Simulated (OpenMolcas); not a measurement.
# UHF/STO-3G run of BN (boron nitride)

Aim: the energy of BN (boron nitride). 

The calculation is run with OpenMolcas 26.06.

## 1. Starting point

The species is BN (2 atoms), meant as a triplet with charge 0. SMILES: `B#N`. The B1–N2 distance was set to 1.585 Å, away from the relaxed value.

Bond lengths: B1–N2 1.585 Å.

## 2. A single-point energy at UHF/STO-3G

File mol.input:

```
&GATEWAY
  BASLIB = $CurrDir
  COORD
  2
  angstrom
  B        0.000000       0.000000      -0.317070
  N        0.000000       0.000000       1.268430
  BASIS = STO-3G
  GROUP = NoSym

&SEWARD

&SCF
  UHF
  SPIN = 3
  THRESHOLDS = 1e-10 1e-07 1e-07 1e-05
  PRORBITALS = 1 1
```

The basis set STO-3G is read from a file made from the Basis Set Exchange's data (not shown).

Run with:

```sh
$ export MOLCAS_MEM=1860
$ pymolcas mol.input > mol.log
```

The program printed:

```text
--- Start Module: gateway ---
[...]
--- Stop Module: gateway /rc=_RC_ALL_IS_WELL_ ---
--- Start Module: seward ---
[...]
      Basis functions           10
--- Stop Module: seward /rc=_RC_ALL_IS_WELL_ ---
--- Start Module: scf ---
[...]
       Convergence after  27 Iterations
[...]
::    Total SCF energy                                -77.8998657062
[...]
      Total spin, S                                     1.2134475322
[...]
      Total electronic charge=   12.000000
      Total            charge=   -0.000000
[...]
      Dipole Moment (debye):
      Origin of the operator (angstrom)=    0.0000    0.0000    0.5706
                   X= -1.0616E-16               Y= -5.9977E-17               Z= -9.3588E-01           Total=  9.3588E-01
      Quadrupole Moment (debye*angstrom):
[...]
--- Stop Module: scf /rc=_RC_ALL_IS_WELL_ ---
[...]
```

Wall time 1.8 s (1 thread of Arm Neoverse V2, shared host); peak memory 0.36 GiB.

## 3. Results

Level: UHF/STO-3G.

| quantity | value |
| --- | --- |
| total energy | -77.89987 Eh |
| dipole moment | 0.94 D |
| HOMO energy (highest over α and β) | -5.99 eV |
| LUMO energy (lowest over α and β) | 4.88 eV |
| ⟨S²⟩ | 2.686 |

What this shows: ⟨S²⟩ is 2.69 where a pure triplet has 2.00: the reference is spin-contaminated. The run may have ended on a state above the lowest.
